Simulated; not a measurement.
Tetradymite Bi2Se3, treated with revPBE (plane waves, PAW).

Numerical settings: plane-wave cutoff 520 eV, 10×10×10 k mesh, Fermi–Dirac smearing 0.01 eV, scalar-relativistic PAW data made under PBE.

Properties against volume:

Shape and atoms are relaxed at each volume.

```tsv
V (Å³/atom)	P (GPa)	direct gap at Γ (eV)	smallest gap on the k mesh (eV)	c (Å)
37.890	0.04	1.210	0.883	36.877
38.680	0.02	1.230	0.889	37.640
39.469	0.00	1.243	0.892	38.381
40.259	-0.01	1.253	0.895	39.136
41.048	0.00	1.263	0.899	39.916
```

The fundamental gap (0.89 eV at 39.469 Å³/atom, where the free relaxation stopped, with added k points) lies elsewhere than Γ–Γ.

Note: revPBE has no dispersion term and hardly binds the layers, so the relaxation from 28.3 Å³/atom drove them far apart. All five volumes lie far above that of the real crystal. Along the table mainly the empty space between layers grows, the pressure stays near zero and the equilibrium volume is poorly defined. The gaps are those of nearly separate layers, not of bulk Bi2Se3.

Spin–orbit coupling is not included; with these elements it can move the gap by several tenths of an eV or more.
